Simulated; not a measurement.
CuCl (zinc blende, F-43m), plane-wave PAW LDA, all energies at zero smearing, with the estimated change up to a 700 eV cutoff added, with one set of potentials and settings (totals compare only within such a set). Cell of 2 atoms (1 Cu, 1 Cl): -7600.571 eV.

| element | reference phase | E (eV/atom) |
|---|---|---|
| Cu | Fm-3m, 1 atoms in the cell | -6555.7242 |
| Cl | Cmce, 4 atoms in the cell | -1044.0601 |

Formation energy per atom, worked out: (-7600.571 − 1×(-6555.7242) − 1×(-1044.0601))/2 = -0.393 eV/atom (-38 kJ per mol of atoms), at 0 K, without zero-point energy or fitted corrections.

Measured, for comparison: ΔH_f (eV/atom) -0.71 [room temperature; 298 K; as given in CRC Handbook of Chemistry and Physics, Standard Thermodynamic Properties of Chemical Substances] against -0.39. The calculation is for a static lattice.

Symmetry was held in the LDA relaxation; phonons on a q-mesh show no instability. The run is not spin-polarised. The references are the lowest solids computed at this level, not always the standard phases (solids in place of the gases).

Potentials: the later of the program's two PAW sets.
